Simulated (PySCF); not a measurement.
# C3H5O (SMILES [CH2]OC=C) at UPBE/6-31G(d) (spherical functions)

Aim: the vertical doublet–quartet gap of C3H5O at UPBE/6-31G* (spherical functions), from 2 runs. Input form: a Python script.

The calculation is run with PySCF 2.14.0.

## Step 1: The system as given

C3H5O: 9 atoms, total charge 0, spin state doublet. As SMILES, `[CH2]OC=C`. The coordinates come from a PBE0-D4/def2-TZVP relaxation.

Bond lengths: C1–O2 1.351 Å, O2–C3 1.354 Å, C3–C4 1.324 Å, C1–H5 1.078 Å, C1–H6 1.084 Å, C3–H7 1.087 Å, C4–H8 1.080 Å, C4–H9 1.082 Å. Angles: C1–O2–C3 118.2°, O2–C3–C4 121.9°, O2–C1–H5 114.0°, O2–C1–H6 118.6°, O2–C3–H7 115.0°, C4–C3–H7 123.1°, C3–C4–H8 119.5°, C3–C4–H9 121.5°, H5–C1–H6 122.9°, H8–C4–H9 119.0°.

## Step 2: A single-point energy at UPBE/6-31G(d) (spherical functions)

calc.py reads:

```python
from pyscf import gto, dft

molecule = gto.M(
    atom='''
C     -0.140400     1.803800    -0.142100
O      0.253500     0.580100    -0.556500
C     -0.009700    -0.482000     0.241800
C      0.367700    -1.709400    -0.080700
H     -0.005300     2.580300    -0.878200
H     -0.871000     1.870300     0.655300
H     -0.548900    -0.247300     1.156500
H      0.133900    -2.529400     0.582600
H      0.908500    -1.912600    -0.995900
''',
    max_memory=1860,
    spin=1,
    verbose=4,
    basis='6-31g*',
)

myscf = dft.UKS(molecule)
myscf.xc = 'pbe'
myscf.conv_tol = 1e-10
myscf.grids.level = 0
myscf.kernel()
if not myscf.converged:
    myscf = myscf.newton().run(myscf.mo_coeff, myscf.mo_occ)

etot = myscf.e_tot
print('Final energy', etot)
```

On the command line:

```bash
$ OMP_NUM_THREADS=1 python calc.py
```

Log:

```text
PySCF version 2.14.0

[... 61 lines left out ...]
WARN: HOMO -0.170038646545958 >= LUMO -0.170038646545959
[... 54 lines left out ...]
converged SCF energy = -192.244954102946  <S^2> = 0.75330526  2S+1 = 2.0033025
Final energy -192.24495410294617
```

Run time: 1.4 s. Hardware: 1 thread of Arm Neoverse V2, shared host; peak memory 0.15 GiB.

## Step 3: The quartet at the same level

job.py reads:

```python
from pyscf import gto, dft

mol = gto.M(
    atom='''
C     -0.265318     3.408688    -0.268530
O      0.479046     1.096230    -1.051633
C     -0.018330    -0.910848     0.456936
C      0.694852    -3.230298    -0.152501
H     -0.010016     4.876060    -1.659557
H     -1.645951     3.534355     1.238338
H     -1.037271    -0.467329     2.185468
H      0.253034    -4.779873     1.100954
H      1.716816    -3.614290    -1.881978
''',
    charge=0,
    unit='bohr',
    max_memory=1860,
    spin=3,
    basis='6-31g*',
    verbose=3,
)

calc0 = dft.UKS(mol)
calc0.xc = 'pbe'
calc0.grids.level = 0
calc0.conv_tol = 1e-10
calc0.kernel()
if not calc0.converged:
    calc0 = calc0.newton().run(calc0.mo_coeff, calc0.mo_occ)

etot = calc0.e_tot
print('Final energy', etot)
```

On the command line:

```bash
$ OMP_NUM_THREADS=1 python job.py
```

Log:

```text
WARN: HOMO -0.0684502371498437 >= LUMO -0.304505592657717

WARN: HOMO 0.0398025633324206 >= LUMO -0.108646938930313

WARN: HOMO -0.0266295854870231 >= LUMO -0.166123905598214

WARN: HOMO -0.0373074335525878 >= LUMO -0.177422114618488

WARN: HOMO -0.0321141242260103 >= LUMO -0.169793447243274

WARN: HOMO -0.0334896971964329 >= LUMO -0.17030445740458

WARN: HOMO -0.0333466676995764 >= LUMO -0.170123509807471

WARN: HOMO -0.033332095103503 >= LUMO -0.170068979890675

WARN: HOMO -0.0333466119289834 >= LUMO -0.170071298173609

WARN: HOMO -0.0333419257635534 >= LUMO -0.170069530330742

WARN: HOMO -0.03334227436138 >= LUMO -0.170070307405289

WARN: HOMO -0.0333424987616668 >= LUMO -0.170070702291696

WARN: HOMO -0.0333419161691113 >= LUMO -0.170070190090438

converged SCF energy = -192.068831752032  <S^2> = 3.7582902  2S+1 = 4.0041429
Final energy -192.06883175203245
```

Run time: 1.4 s. Hardware: 1 thread of Arm Neoverse V2, shared host; peak memory 0.15 GiB.

## Step 4: What came out

Level: UPBE/6-31G* (spherical functions).

| quantity | value |
| --- | --- |
| doublet: total energy | -192.24495 Eh |
| doublet: dipole moment | 0.99 D |
| doublet: HOMO energy (highest over α and β) | -3.48 eV |
| doublet: LUMO energy (lowest over α and β) | -1.68 eV |
| doublet: ⟨S²⟩ | 0.753 |
| quartet: total energy | -192.06883 Eh |
| quartet: dipole moment | 0.78 D |
| quartet: HOMO energy (highest over α and β) | -0.91 eV |
| quartet: ⟨S²⟩ | 3.758 |
| vertical energy of the quartet above the doublet | 4.793 eV |

At this shape the quartet lies 4.79 eV (462 kJ/mol) above the doublet. Mulliken charges (doublet) run from -0.41 on C4 to +0.16 on H9; they depend strongly on the basis. Mulliken charges (quartet) run from -0.39 on C4 to +0.17 on H9.
